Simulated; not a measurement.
## What a trial cell of SrP2 relaxes into

The calculation used DFT PBE, scalar-relativistic, plane waves, PAW. Cutoff 420 eV, Γ-centred k mesh, Gaussian smearing, no spin polarisation in the final step.

SrP2 was placed on the sites of a reported VNi2 cell (Immm, No. 71), with Sr in place of V, P in place of Ni, at a guessed volume.

```
Sr P
1.0
    -1.64943    2.28754    4.92508
     1.64943   -2.28754    4.92508
     1.64943    2.28754   -4.92508
Sr P
1 2
Cartesian
  0.0000 0.0000 0.0000
  0.0000 0.0000 3.2900
  0.0000 0.0000 6.5602
```

Cell and atoms relax at zero pressure; the relaxation can't lower the symmetry of the start. After a coarse first stage the cell is made exact in the group found at 0.06 Å.

The zero of energy is the elements' standard structures at the same level; no fitted shifts are applied.

Problem. Which crystal results?

Solution. It ends in I4/mmm (No. 139). The result has the CaC2 structure. Conventional cell: a = 4.330 Å, c = 8.119 Å. Sr has 2 P at 3.03 Å and 8 P at 3.23 Å; P is coordinated by 1 P at 2.07 Å.

```cif
data_structure
_symmetry_space_group_name_H-M 'I4/mmm'
_symmetry_Int_Tables_number 139
_cell_length_a 4.3303
_cell_length_b 4.3303
_cell_length_c 8.1194
_cell_angle_alpha 90.000
_cell_angle_beta 90.000
_cell_angle_gamma 90.000
_cell_volume 152.25
loop_
_atom_site_label
_atom_site_type_symbol
_atom_site_symmetry_multiplicity
_atom_site_Wyckoff_symbol
_atom_site_fract_x
_atom_site_fract_y
_atom_site_fract_z
_atom_site_occupancy
Sr1 Sr 2 a 0.00000 0.00000 0.00000 1
P1 P 4 e 0.00000 0.00000 0.37277 1
```

Problem. What are its volume, energy, density and gap?

Solution. The volume per atom is 25.37 Å³. The density is 3.26 g/cm³ and the energy over the elements is -0.60 eV/atom. The gap on the 16×16×16 mesh is 0 eV (a metal).

The final run used a 16×16×16 mesh on its 3-atom cell and 0.10 eV smearing. The k mesh leaves about 4 meV/atom of noise in metals. Symmetry constrained the relaxation, so the result can be a saddle point.

Cost: 3 runs of about 1 core-minutes in all, on Intel Xeon 6975P-C (Granite Rapids) (shared hosts).